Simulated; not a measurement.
# Smallest direct gap on the k points sampled of pyrite PtSb₂ at several levels of theory

No measured value is used here.

```
level (code)                   value (eV)  cell (Å³/atom)
-----------------------------  ----------  --------------
r²SCAN+SOC                  0.25           22.26
r²SCAN-D4                   0.24           22.68
r²SCAN+rVV10                0.24           22.65
B3LYP (VWN-RPA form)        0.82           22.26
HSE06+SOC                   0.49           22.28
PBE0                        0.98           22.26
r²SCAN0                     1.09           22.26
Hartree–Fock                4.27           22.26
```

At these levels the smallest gap is indirect and lower: r²SCAN+SOC 0.05, r²SCAN-D4 0.02, r²SCAN+rVV10 0.03, B3LYP (VWN-RPA form) 0.47, HSE06+SOC 0.17, PBE0 0.64, r²SCAN0 0.74, Hartree–Fock 3.88 eV. Computed values are for a static lattice. Levels without +SOC have no spin–orbit coupling; where heavier elements are present it shifts gaps, mostly down, and can invert bands. The crystal itself was run without spin with r²SCAN-D4, r²SCAN+rVV10, B3LYP (VWN-RPA form), PBE0, r²SCAN0, Hartree–Fock; a magnetic state was not tried in these runs. Values are at the measured cell (atoms relaxed with PBEsol, but for HSE06+SOC at their published positions); r²SCAN-D4 at the level's own equilibrium cell; r²SCAN+rVV10 at the level's own equilibrium cell. Cutoffs and k meshes differ between the levels: the hybrids and Hartree–Fock were run on a coarse 4×4×4 mesh, which can miss the band edges and so leave their gaps too high. The program's density-functional and Hartree–Fock values are scalar-relativistic unless marked +SOC, with PAW data made under PBE.

The program is an electronic-structure code.
